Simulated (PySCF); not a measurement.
Isomers C5H4O2:

A. Pyranone (c1(=O)ccocc1)
B. SMILES O=Cc1ccco1
C. 4-cyclopentene-1,3-dione

Spectrum 1. 1H NMR (500 MHz, computed): δ 7.52 (d, J = 7.0 Hz, 2H), 6.21 (d, J = 7.0 Hz, 2H). 13C{1H} NMR (computed): δ 174.2 (C), 158.9 (CH), 126.6 (CH).

Spectrum 2. 1H NMR (500 MHz, computed): δ 7.22 (s, 2H), 2.56 (s, 2H). 13C{1H} NMR (computed): δ 204.8 (C), 157.5 (CH), 41.6 (CH2).

Spectrum 3. 1H NMR (500 MHz, computed): δ 9.76 (s, 1H), 7.52 (d, J = 4.1 Hz, 1H), 7.50 (d, J = 2.0 Hz, 1H), 6.75 (dd, J = 4.1, 2.0 Hz, 1H). 13C{1H} NMR (computed): δ 181.1 (CH), 157.6 (C), 150.8 (CH), 121.3 (CH), 118.3 (CH).

How the numbers were obtained: couplings computed with B3LYP/pcJ-1 (spin–dipole term left out of most H,H and C,H couplings), shielding tensors at PBE0/pcSseg-1 (GIAO), structure optimised with PBE0-D3(BJ)/def2-SVP, in PySCF (gas phase, non-relativistic Hamiltonian, single conformer, rapidly exchanging positions averaged).

δ = σ(ref) − σ, references computed at the same level: TMS for 1H (σref 31.27), 13C (σref 184.41). Multiplet labels drop J under 1 Hz and among equivalent protons, and merge close values. Unscaled 3J(H,H) run several per cent high. Shifts are as computed. Against solution values, carbons near 30 ppm lie about +2 ppm off and those near 130 ppm about +5 ppm. Of 1211 compounds with measured shifts, 218 miss one by over three times the rms of a fit or turn the order of signals round; such compounds aren't used in these exercises.

Q: Match each spectrum to its structure.

A: 1–A, 2–C, 3–B.

- Spectrum 1 (A): 3 13C signals; δC 174.2 is a ring carbonyl carbon; δC 158.9 is a unsaturated ring CH.
- Spectrum 2 (C): 3 13C signals; δC 204.8 is a ketone carbonyl carbon; δC 157.5 is a β carbon of a C=C–C=O unit.
- Spectrum 3 (B): 5 13C signals; δC 181.1 is an aldehyde carbonyl carbon; δH 9.76 is the hydrogen on an aldehyde carbonyl carbon.

Wall time of the runs with 11 atoms in the input: PBE0/pcSseg-1 NMR shielding (2 runs), 9.3 to 11 s each; B3LYP/pcJ-1 indirect spin-spin coupling (3 runs), 19 to 25 s each. They ran on one thread (processor not recorded). The times give a sense of scale, and aren't a controlled comparison.
